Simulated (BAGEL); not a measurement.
**SiHCl (SMILES [SiH]Cl) at FCI/STO-3G (density fitting with cc-pvqz-jkfit)**

Aim: the energy change on altering one bond length of SiHCl at FCI/STO-3G (density fitting with cc-pvqz-jkfit), from 2 runs. 

Program for the calculation: BAGEL 1.2.2.

2 further runs of the same task are left out: 2 set aside as unsound or not needed.

### Step 1. The structure to begin with

SiHCl has 3 atoms, charge 0, and is taken as a singlet. As SMILES, `[SiH]Cl`. The shape is that of a PBE0-D4/def2-TZVP optimisation.

Bond lengths: Si1–Cl2 2.077 Å, Si1–H3 1.529 Å. Angles: Cl2–Si1–H3 94.7°.

### Step 2. The energy at FCI/STO-3G (density fitting with cc-pvqz-jkfit)

input.json reads:

```json
{ "bagel": [

{
  "title": "molecule",
  "basis": "sto-3g",
  "df_basis": "cc-pvqz-jkfit",
  "angstrom": true,
  "geometry": [
    { "atom": "Si", "xyz": [      -0.548300,       0.570970,      -0.233910 ] },
    { "atom": "Cl", "xyz": [       1.275420,       0.352820,       0.736230 ] },
    { "atom": "H", "xyz": [      -0.727130,      -0.923790,      -0.502320 ] }
  ]
},

{ "title": "hf", "charge": 0 },

{ "title": "fci", "nstate": 1, "charge": 0, "ncore": 10 }

]}
```

Launch:

```console
$ BAGEL_NUM_THREADS=1 BAGEL input.json > input.out
```

The log of the run:

```text
* using 1 threads per process

  ===============================================================
  ===============================================================

  *** Geometry ***

  { "atom" : "Si", "xyz" : [     -1.036137,      1.078977,     -0.442026 ] },
  { "atom" : "Cl", "xyz" : [      2.410194,      0.666733,      1.391273 ] },
  { "atom" : "H", "xyz" : [     -1.374077,     -1.745710,     -0.949247 ] },

  Number of auxiliary basis functions:      347

  Since a DF basis is specified, we compute 2- and 3-index integrals:
    o Being stored without compression. Storage requirement is 0.001 GB

  Number of basis functions:       19
  Number of electrons      :       32

    * METHOD: MOLECULE                             0.10

  *** RHF ***

  === Nuclear Repulsion ===
    68.8355159980

      * DIIS with orbital gradients will be used.

  === RHF iteration (sto-3g) ===
      0       -740.72358466          0.01189839           0.01
      1       -740.75596182          0.00157206           0.01
      2       -740.75638913          0.00039350           0.01
      3       -740.75645490          0.00010747           0.01
      4       -740.75645965          0.00001859           0.01
      5       -740.75645977          0.00000236           0.01
      6       -740.75645977          0.00000068           0.01
      7       -740.75645977          0.00000008           0.01
      8       -740.75645977          0.00000002           0.01
      9       -740.75645977          0.00000000           0.01
    * SCF iteration converged.

    * Permanent dipole moment:
           (    1.026642,    -0.075037,     0.551589) a.u.

    * METHOD: HF                                   0.14

  ---------------------------
        FCI calculation
  ---------------------------

  Performs exactly the same way as Knowles & Handy 1984 CPL

  o alpha-beta strings
      length:           168
  o size of the space
      determinant space:  7056
      spin-adapted space: 2520

  o single displacement lists (alpha)
      length:          2016
  o single displacement lists (beta)
      length:          2016

     guess   0:   closed 111111...            open .........

  === FCI iteration ===

      0  0      -740.75645977     2.81e-03      0.01
      1  0      -740.80360758     1.08e-03      0.01
      2  0      -740.80807198     4.62e-04      0.01
      3  0      -740.80887219     1.63e-04      0.01
      4  0      -740.80895991     7.21e-05      0.01
      5  0      -740.80897547     3.01e-05      0.01
      6  0      -740.80897866     1.22e-05      0.01
      7  0      -740.80897910     4.59e-06      0.01
      8  0      -740.80897916     1.43e-06      0.01
      9  0      -740.80897917     4.87e-07      0.01
     10  0      -740.80897917     1.57e-07      0.01
     11  0      -740.80897917     5.82e-08      0.01
     12  0      -740.80897917     1.88e-08      0.01
     13  0      -740.80897917     7.02e-09      0.01
     14  0      -740.80897917     2.48e-09      0.01
     15  0      -740.80897917     8.47e-10      0.01
     16  0      -740.80897917     2.87e-10      0.01
     17  0 *    -740.80897917     9.12e-11      0.01

     * ci vector, state   0, <S^2> = -0.0000
       222222...     0.9704732561
       22222.2..    -0.0890815761
       22222...2    -0.0599275632
       2a222b2..    -0.0537227377
       2b222a2..    -0.0537227377
       2.22222..    -0.0528140933
       22222..2.    -0.0519982097

    * METHOD: FCI                                  0.19

  ===============================================================
```

Wall time 2.5 s (1 thread of Intel Xeon 6975P-C (Granite Rapids), shared host); peak memory 0.14 GiB.

### Step 3. The distorted shape

input.json reads:

```json
{ "bagel": [

{
  "title": "molecule",
  "basis": "sto-3g",
  "df_basis": "cc-pvqz-jkfit",
  "angstrom": "true",
  "geometry": [
    { "atom": "Si", "xyz": [      -1.095375,       0.636410,      -0.524930 ] },
    { "atom": "Cl", "xyz": [       1.275420,       0.352820,       0.736230 ] },
    { "atom": "H", "xyz": [      -1.274205,      -0.858350,      -0.793340 ] }
  ]
},

{
  "title": "hf"
},

{
  "title": "fci",
  "nstate": 1,
  "ncore": 10
}

]}
```

Launch:

```console
$ BAGEL_NUM_THREADS=1 BAGEL input.json > input.out
```

The log of the run:

```text
* using 1 threads per process

  ===============================================================
  ===============================================================

  *** Geometry ***

  { "atom" : "Si", "xyz" : [     -2.069959,      1.202641,     -0.991974 ] },
  { "atom" : "Cl", "xyz" : [      2.410194,      0.666733,      1.391273 ] },
  { "atom" : "H", "xyz" : [     -2.407898,     -1.622046,     -1.499195 ] },

  Number of auxiliary basis functions:      347

  Since a DF basis is specified, we compute 2- and 3-index integrals:
    o Being stored without compression. Storage requirement is 0.001 GB

  Number of basis functions:       19
  Number of electrons      :       32

    * METHOD: MOLECULE                             0.09

  *** RHF ***

  === Nuclear Repulsion ===
    54.2877100931

      * DIIS with orbital gradients will be used.

  === RHF iteration (sto-3g) ===
      0       -740.61965695          0.01433025           0.01
      1       -740.68593655          0.00266531           0.01
      2       -740.68733306          0.00090119           0.01
[... 7 lines of this table left out ...]
     10       -740.68772597          0.00000000           0.01
    * SCF iteration converged.

    * Permanent dipole moment:
           (    2.285504,    -0.137556,     1.231313) a.u.

    * METHOD: HF                                   0.11

  ---------------------------
        FCI calculation
  ---------------------------

  Performs exactly the same way as Knowles & Handy 1984 CPL

  o alpha-beta strings
      length:           168
  o size of the space
      determinant space:  7056
      spin-adapted space: 2520

  o single displacement lists (alpha)
      length:          2016
  o single displacement lists (beta)
      length:          2016

     guess   0:   closed 111111...            open .........

  === FCI iteration ===

      0  0      -740.68772597     2.76e-03      0.01
      1  0      -740.73980553     1.15e-03      0.01
      2  0      -740.74655974     5.54e-04      0.01
[... 16 lines of this table left out ...]
     19  0      -740.74867547     4.54e-10      0.01
    ** throwing out 1 trial vectors **
     20  0      -740.74867547     1.79e-10      0.01
    ** throwing out 1 trial vectors **
     21  0 *    -740.74867547     6.28e-11      0.01

     * ci vector, state   0, <S^2> = 0.0000
       222222...     0.9551533241
       22222..2.    -0.1240770894
       22.222..2    -0.0910044406
       2.22222..    -0.0652188121
       2222ab.2.     0.0623473388
       2222ba.2.     0.0623473388
       22.2222..    -0.0575098605
       2ba2222..    -0.0510211491
       2ab2222..    -0.0510211491

    * METHOD: FCI                                  0.13

  ===============================================================
```

Run time: 2.2 s. Hardware: 1 thread of Intel Xeon 6975P-C (Granite Rapids), shared host; peak memory 0.14 GiB.

### Step 4. Results

At FCI/STO-3G (density fitting with cc-pvqz-jkfit), 10 core orbitals frozen:

| quantity | value |
| --- | --- |
| first shape: total energy | -740.80898 Eh |
| distorted shape: total energy | -740.74868 Eh |
| energy change with the Si1–Cl2 bond stretched from 2.077 to 2.700 Å | 1.641 eV |

With the Si1–Cl2 bond stretched from 2.077 to 2.700 Å the energy rises by 1.64 eV (158 kJ/mol). The first shape isn't relaxed at this level, so the change isn't measured from a minimum. The minimal basis adds a large error of its own.
